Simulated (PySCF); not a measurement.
C3H6N (charge +1).
SMILES: `C#CC[NH3+]`

Theory: PySCF 2.14.0, PBE0-D3(BJ)/def2-SVP geometry optimisation, gas phase.

Take the most abundant isotopes and a rigid rotor. 

Task: Give the principal moments of inertia and the rotational constants in MHz.

Result: Ia = 18.71, Ib = 112.49, Ic = 125.24 u·Å²; 505379 MHz·u·Å²/I gives A = 27012, B = 4492, C = 4035 MHz.

Task: Classify the top.

Result: A near-prolate asymmetric top: κ = (2 × 4492 − 27012 − 4035)/(27012 − 4035) = -0.96.

Task: Is it planar, by Δ = Ic − Ia − Ib?

Result: Not planar: Δ = Ic − Ia − Ib = -5.96 u·Å². For a rigid frame Δ = −2 Σ m c², so Σ m c² = 2.98 u·Å² lies off the ab plane, practically all of it from hydrogen. The atom farthest from that plane is 0.89 Å away.

Task: Give the other two planar moments, Paa and Pbb, and the rms extents of the mass along the axes.

Result: Paa = Σ m a² = (Ib + Ic − Ia)/2 = 109.51 and Pbb = Σ m b² = (Ia + Ic − Ib)/2 = 15.73 u·Å². With the mass M = 56.05 u, the rms extents √(P/M) along a, b and c are 1.40, 0.53, 0.23 Å.

Task: Give the coordinates in the principal-axis frame, origin at the centre of mass.

Result: The sense of each axis is arbitrary; atoms in the order of the calculation.
```
atom  mass (u)   a (Å)   b (Å)   c (Å)
  C1    12.000   1.918   0.275   0.000
  C2    12.000   0.790  -0.159   0.000
  C3    12.000  -0.560  -0.678   0.000
  N4    14.003  -1.553   0.458   0.000
  H5     1.008   2.927   0.655   0.000
  H6     1.008  -0.769  -1.290   0.892
  H7     1.008  -0.769  -1.289  -0.892
  H8     1.008  -2.527   0.124  -0.005
  H9     1.008  -1.420   1.061  -0.824
 H10     1.008  -1.426   1.057   0.828
```

Task: Which lines would a microwave search look for?

Result: The dipole components (about the centre of mass, as the species is charged) are |μa| = 5.46 D, |μb| = 1.60 D, |μc| = 0.00 D; the mirror of this Cs structure is the ab plane, so μc vanishes by symmetry and there are no c-type lines. The squared components, which scale the intensities, stand as 1.00 : 0.09 (a : b). Some lines, for components of 0.1 D or more:

```tsv
type	branch	J(Ka,Kc)	MHz	lower level (cm⁻¹)
a	Q	1(1,0) ← 1(1,1)	457	1.036
a	Q	2(1,1) ← 2(1,2)	1372	1.589
a	R	1(0,1) ← 0(0,0)	8528	0.000
a	R	2(1,2) ← 1(1,1)	16598	1.036
a	R	2(0,2) ← 1(0,1)	17048	0.284
a	R	2(1,1) ← 1(1,0)	17513	1.051
b	Q	1(1,0) ← 1(0,1)	22977	0.284
b	Q	2(1,1) ← 2(0,2)	23441	0.853
b	R	1(1,1) ← 0(0,0)	31047	0.000
b	R	2(1,2) ← 1(0,1)	39117	0.284
b	Q	2(2,0) ← 2(1,1)	67565	1.635
b	Q	2(2,1) ← 2(1,2)	68930	1.589
b	R	2(2,1) ← 1(1,0)	85071	1.051
b	R	2(2,0) ← 1(1,1)	85535	1.036
```

Task: Estimate the classical rotational partition function at 10 K, 100 K and 500 K.

Result: Point group Cs, symmetry number σ = 1; q = (√π/σ)·√((kT/h)³/(ABC)), k/h = 20836.6 MHz/K: 241 at 10 K, 7620 at 100 K, 85200 at 500 K.

Stationary, but not proved a minimum. These are rigid-rotor constants of the computed structure; measured ground-state constants (B0) also hold zero-point vibration. A rigid rotor knows nothing of internal rotation, which can split or shift real lines. Quadrupole hyperfine structure (14N) is left out.

Time: 16 s; peak memory 0.36 GiB. Hardware: one thread of an Arm Neoverse V1, shared host with 32 logical CPUs at a one-minute load of 15. That covers the optimisation of the geometry.
